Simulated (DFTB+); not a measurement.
# C3H4S3 (1,3-dithiolane-2-thione) at DFTB2

Aim: the vertical singlet–triplet gap of C3H4S3 (1,3-dithiolane-2-thione) at DFTB2, from 2 runs. 

Program for the calculation: DFTB+ 25.1.

7 further runs of the same task are left out: 7 set aside as unsound or not needed.

## (1) The system as given

C3H4S3: 10 atoms, total charge 0, spin state singlet. As SMILES, `S=C1SCCS1`. The coordinates come from a GFN2-xTB relaxation. This is one conformer, not always the lowest.

Bond lengths: S1–C2 1.624 Å, C2–S3 1.752 Å, S3–C4 1.829 Å, C4–C5 1.511 Å, C2–S6 1.752 Å, C5–S6 1.829 Å, C4–H7 1.088 Å, C4–H8 1.091 Å, C5–H9 1.091 Å, C5–H10 1.088 Å. Some angles: S1–C2–S3 122.9°, S1–C2–S6 122.9°, S3–C2–S6 114.2°, C2–S3–C4 96.3°, S3–C4–C5 107.6°, C4–C5–S6 107.5°, C2–S6–C5 96.4°, S3–C4–H7 107.7°, S3–C4–H8 107.6°, C5–C4–H7 112.1°.

## (2) Energy and forces at DFTB2

input.xyz reads:

```xyz
10

S     -1.201870     2.061670     2.368490
C     -0.621080     1.065840     1.224870
S     -0.787940    -0.676030     1.306370
C      0.363940    -1.052020    -0.064260
C      0.222650     0.045150    -1.092830
S      0.221250     1.640700    -0.199520
H      0.094450    -2.026730    -0.464900
H      1.371070    -1.087430     0.352670
H     -0.718580    -0.030700    -1.639030
H      1.056100     0.059560    -1.791860
```

dftb_in.hsd reads:

```
Geometry = xyzFormat {
  <<< "input.xyz"
}

Hamiltonian = DFTB {
  SCC = Yes
  SlaterKosterFiles = Type2FileNames {
    Prefix = "slakos/"
    Separator = ""
    Suffix = ".spl"
    LowerCaseTypeName = Yes
  }
  MaxAngularMomentum = {
    S = "d"
    C = "p"
    H = "s"
  }
  SCCTolerance = 1e-08
  MaxSCCIterations = 300
  Filling = Fermi {
    Temperature [K] = 300
  }
  SpinPolarisation = Colinear {
    UnpairedElectrons = 0
  }
  SpinConstants = {
    ShellResolvedSpin = No
    S = -0.016
    C = -0.023
    H = -0.072
  }
}

Analysis = {
  PrintForces = Yes
}

Options = {
  WriteResultsTag = Yes
}

InputVersion = 25.1
```

Command:

```console
$ dftb+ > dftb.out
```

The log of the run:

```text
|  DFTB+ development version (commit: a23bfb2)

Reading input file 'dftb_in.hsd'
Parser version: 14

--------------------------------------------------------------------------------
Reading SK-files:
./slakos/ss.spl
./slakos/sc.spl
./slakos/sh.spl
./slakos/cc.spl
./slakos/ch.spl
./slakos/hh.spl
Done.

Processed input in HSD format written to 'dftb_pin.hsd'

Starting initialization...
--------------------------------------------------------------------------------
OpenMP threads:              1
Chosen random seed:          609376974
Current stacksize:           unlimited
Mode:                        Static calculation
Self consistent charges:     Yes
SCC-tolerance:                 0.100000E-07
Max. scc iterations:                    300
Shell resolved Hubbard:      No
Spin polarisation:           Yes
Nr. of up electrons:            17.000000
Nr. of down electrons:          17.000000
Periodic boundaries:         No
Electronic solver:           Relatively robust
Mixer:                       Broyden mixer
Mixing parameter:                  0.200000
Nr. of chrg. vec. in memory:            300
Max. SCC-cycles:                        300
Electronic temperature:              0.950045E-03 H      0.258520E-01 eV
Initial charges:             Set automatically (system chrg:   0.000E+00)
Included shells:             S:  s, p, d
                             C:  s, p
                             H:  s
Spin coupling constants:     S   1(s)-1(s):  -0.160000E-01
                             S   1(s)-2(p):  -0.160000E-01
                             S   1(s)-3(d):  -0.160000E-01
                             S   2(p)-1(s):  -0.160000E-01
                             S   2(p)-2(p):  -0.160000E-01
                             S   2(p)-3(d):  -0.160000E-01
                             S   3(d)-1(s):  -0.160000E-01
                             S   3(d)-2(p):  -0.160000E-01
                             S   3(d)-3(d):  -0.160000E-01
                             C   1(s)-1(s):  -0.230000E-01
                             C   1(s)-2(p):  -0.230000E-01
                             C   2(p)-1(s):  -0.230000E-01
                             C   2(p)-2(p):  -0.230000E-01
                             H   1(s)-1(s):  -0.720000E-01
Extra options:
                             Mulliken analysis
                             Force calculation
Force type                   original

--------------------------------------------------------------------------------

***  Geometry step: 0

 iSCC Total electronic   Diff electronic      SCC error
    1   -0.14124294E+02    0.00000000E+00    0.38841721E+00
    2   -0.13884994E+02   -0.14124294E+02    0.81735768E+00
    3   -0.14149849E+02    0.23930077E+00    0.14926507E+00
    4   -0.14159389E+02   -0.26485551E+00    0.20078341E-01
    5   -0.14159735E+02   -0.95396419E-02    0.99832414E-02
    6   -0.14159766E+02   -0.34583969E-03    0.41853502E-02
    7   -0.14159772E+02   -0.31340232E-04    0.10321297E-02
    8   -0.14159771E+02   -0.56363638E-05    0.14616742E-02
    9   -0.14159772E+02    0.29743003E-06    0.15575002E-03
   10   -0.14159772E+02   -0.33893318E-06    0.11840591E-03
   11   -0.14159772E+02   -0.11052654E-07    0.24931203E-04
   12   -0.14159772E+02   -0.35435139E-08    0.14713245E-05
   13   -0.14159772E+02   -0.14791190E-09    0.85765580E-07
   14   -0.14159772E+02   -0.68922645E-12    0.12462628E-06
   15   -0.14159772E+02    0.53290705E-14    0.72855246E-08

Total Energy:                      -13.9586119109 H         -379.8332 eV
Extrapolated to 0K:                -13.9586119109 H         -379.8332 eV
Total Mermin free energy:          -13.9586119109 H         -379.8332 eV
Force related energy:              -13.9586119109 H         -379.8332 eV

--------------------------------------------------------------------------------
--------------------------------------------------------------------------------
SCC                                    +       0.03 ( 90.7%)       0.03 ( 90.6%)
--------------------------------------------------------------------------------
Missing                                +       0.00 (  9.3%)       0.00 (  9.4%)
Total                                  =       0.03 (100.0%)       0.03 (100.0%)
--------------------------------------------------------------------------------
```

detailed.out:

```text
Fermi distribution function

Calculation with static geometry

********************************************************************************
 iSCC Total electronic   Diff electronic      SCC error
   15   -0.14159772E+02    0.53290705E-14    0.72855246E-08
********************************************************************************

 Total charge:    -0.00000000

 Atomic gross charges (e)
 Atom           Charge
    1      -0.24134809
    2       0.19444097
    3      -0.06336314
    4      -0.06532869
    5      -0.06514440
    6      -0.06328058
    7       0.07671238
    8       0.07534431
    9       0.07536302
   10       0.07660421

Nr. of electrons (up):     17.00000000
Atom populations (up)
 Atom       Population
    1       3.12067404
    2       1.90277951
    3       3.03168157
    4       2.03266434
    5       2.03257220
    6       3.03164029
    7       0.46164381
    8       0.46232784
    9       0.46231849
   10       0.46169789

l-shell populations (up)
 Atom Sh.   l       Population
    1   1   0       0.91762301
    1   2   1       2.17747137
    1   3   2       0.02557966
    2   1   0       0.63842081
    2   2   1       1.26435871
    3   1   0       0.90172084
    3   2   1       2.07230691
    3   3   2       0.05765382
    4   1   0       0.62931053
    4   2   1       1.40335381
    5   1   0       0.62924501
    5   2   1       1.40332719
    6   1   0       0.90159214
    6   2   1       2.07234950
    6   3   2       0.05769866
    7   1   0       0.46164381
    8   1   0       0.46232784
    9   1   0       0.46231849
   10   1   0       0.46169789

Orbital populations (up)
 Atom Sh.   l   m       Population  Label
    1   1   0   0       0.91762301  s
    1   2   1  -1       0.80139762  p_y
    1   2   1   0       0.69287106  p_z
    1   2   1   1       0.68320269  p_x
    1   3   2  -2       0.00551814  d_xy
    1   3   2  -1       0.00075083  d_yz
    1   3   2   0       0.01087639  d_z2
    1   3   2   1       0.00353221  d_xz
    1   3   2   2       0.00490209  d_x2-y2
    2   1   0   0       0.63842081  s
    2   2   1  -1       0.41409244  p_y
    2   2   1   0       0.42630670  p_z
    2   2   1   1       0.42395956  p_x
    3   1   0   0       0.90172084  s
    3   2   1  -1       0.56215749  p_y
    3   2   1   0       0.73110676  p_z
    3   2   1   1       0.77904266  p_x
    3   3   2  -2       0.02304256  d_xy
    3   3   2  -1       0.01940325  d_yz
    3   3   2   0       0.00924661  d_z2
    3   3   2   1      -0.00021625  d_xz
    3   3   2   2       0.00617766  d_x2-y2
    4   1   0   0       0.62931053  s
    4   2   1  -1       0.47655959  p_y
    4   2   1   0       0.45461142  p_z
    4   2   1   1       0.47218280  p_x
    5   1   0   0       0.62924501  s
    5   2   1  -1       0.44196664  p_y
    5   2   1   0       0.47386876  p_z
    5   2   1   1       0.48749179  p_x
    6   1   0   0       0.90159214  s
    6   2   1  -1       0.65043602  p_y
    6   2   1   0       0.58482760  p_z
    6   2   1   1       0.83708589  p_x
    6   3   2  -2       0.00955725  d_xy
    6   3   2  -1       0.00813123  d_yz
    6   3   2   0       0.02053823  d_z2
    6   3   2   1       0.01390041  d_xz
    6   3   2   2       0.00557154  d_x2-y2
    7   1   0   0       0.46164381  s
    8   1   0   0       0.46232784  s
    9   1   0   0       0.46231849  s
   10   1   0   0       0.46169789  s

Nr. of electrons (down):     17.00000000
Atom populations (down)
 Atom       Population
    1       3.12067404
    2       1.90277951
    3       3.03168157
    4       2.03266434
    5       2.03257220
    6       3.03164029
    7       0.46164381
    8       0.46232784
    9       0.46231849
   10       0.46169789

l-shell populations (down)
 Atom Sh.   l       Population
    1   1   0       0.91762301
    1   2   1       2.17747137
    1   3   2       0.02557966
    2   1   0       0.63842081
    2   2   1       1.26435871
    3   1   0       0.90172084
    3   2   1       2.07230691
    3   3   2       0.05765382
    4   1   0       0.62931053
    4   2   1       1.40335381
    5   1   0       0.62924501
    5   2   1       1.40332719
    6   1   0       0.90159214
    6   2   1       2.07234950
    6   3   2       0.05769866
    7   1   0       0.46164381
    8   1   0       0.46232784
    9   1   0       0.46231849
   10   1   0       0.46169789

Orbital populations (down)
 Atom Sh.   l   m       Population  Label
    1   1   0   0       0.91762301  s
    1   2   1  -1       0.80139762  p_y
    1   2   1   0       0.69287106  p_z
    1   2   1   1       0.68320269  p_x
    1   3   2  -2       0.00551814  d_xy
    1   3   2  -1       0.00075083  d_yz
    1   3   2   0       0.01087639  d_z2
    1   3   2   1       0.00353221  d_xz
    1   3   2   2       0.00490209  d_x2-y2
    2   1   0   0       0.63842081  s
    2   2   1  -1       0.41409244  p_y
    2   2   1   0       0.42630670  p_z
    2   2   1   1       0.42395956  p_x
    3   1   0   0       0.90172084  s
    3   2   1  -1       0.56215749  p_y
    3   2   1   0       0.73110676  p_z
    3   2   1   1       0.77904266  p_x
    3   3   2  -2       0.02304256  d_xy
    3   3   2  -1       0.01940325  d_yz
    3   3   2   0       0.00924661  d_z2
    3   3   2   1      -0.00021625  d_xz
    3   3   2   2       0.00617766  d_x2-y2
    4   1   0   0       0.62931053  s
    4   2   1  -1       0.47655959  p_y
    4   2   1   0       0.45461142  p_z
    4   2   1   1       0.47218280  p_x
    5   1   0   0       0.62924501  s
    5   2   1  -1       0.44196664  p_y
    5   2   1   0       0.47386876  p_z
    5   2   1   1       0.48749179  p_x
    6   1   0   0       0.90159214  s
    6   2   1  -1       0.65043602  p_y
    6   2   1   0       0.58482760  p_z
    6   2   1   1       0.83708589  p_x
    6   3   2  -2       0.00955725  d_xy
    6   3   2  -1       0.00813123  d_yz
    6   3   2   0       0.02053823  d_z2
    6   3   2   1       0.01390041  d_xz
    6   3   2   2       0.00557154  d_x2-y2
    7   1   0   0       0.46164381  s
    8   1   0   0       0.46232784  s
    9   1   0   0       0.46231849  s
   10   1   0   0       0.46169789  s

Spin  up
Fermi level:                        -0.1679137177 H           -4.5692 eV
Band energy:                        -7.1024691622 H         -193.2680 eV
TS:                                  0.0000000000 H            0.0000 eV
Band free energy (E-TS):            -7.1024691622 H         -193.2680 eV
Extrapolated E(0K):                 -7.1024691622 H         -193.2680 eV
Input / Output electrons (up):     17.0000000000     17.0000000000

Spin  down
Fermi level:                        -0.1679137177 H           -4.5692 eV
Band energy:                        -7.1024691622 H         -193.2680 eV
TS:                                  0.0000000000 H            0.0000 eV
Band free energy (E-TS):            -7.1024691622 H         -193.2680 eV
Extrapolated E(0K):                 -7.1024691622 H         -193.2680 eV
Input / Output electrons (down):     17.0000000000     17.0000000000

Energy H0:                         -14.1685530004 H         -385.5459 eV
Energy SCC:                          0.0087813143 H            0.2390 eV
Energy SPIN:                         0.0000000000 H            0.0000 eV
Total Electronic energy:           -14.1597716861 H         -385.3070 eV
Repulsive energy:                    0.2011597752 H            5.4738 eV
Total energy:                      -13.9586119109 H         -379.8332 eV
Extrapolated to 0:                 -13.9586119109 H         -379.8332 eV
Total Mermin free energy:          -13.9586119109 H         -379.8332 eV
Force related energy:              -13.9586119109 H         -379.8332 eV

Non-constrained calculation

SCC converged

Total Forces
    1     -0.006534543296      0.011353209461      0.013028949984
    2      0.002056084421     -0.003895528119     -0.004548831261
    3     -0.001548464320     -0.002695816308      0.003053624009
    4     -0.010526247064      0.005255876375      0.001342690475
    5      0.004886458293      0.004165029495      0.009737573629
    6      0.000758910008      0.004321166388     -0.001421398003
    7      0.001860433500     -0.007953716543     -0.005904911983
    8      0.009030140805     -0.002539042841     -0.000952775615
    9     -0.005004199561     -0.004038229703     -0.006552435597
   10      0.005021427214     -0.003972948205     -0.007782485639

Maximal derivative component:        0.130289E-01 au

Dipole moment:    0.57494194   -0.98397738   -1.13025264 au
Dipole moment:    1.46135675   -2.50102124   -2.87281590 Debye
```

Run time: 0.1 s. Hardware: 1 thread of Intel Xeon Platinum 8259CL at 2.50GHz (Skylake/Cascade Lake), shared host.

(Part 1 of 2 ends here.)
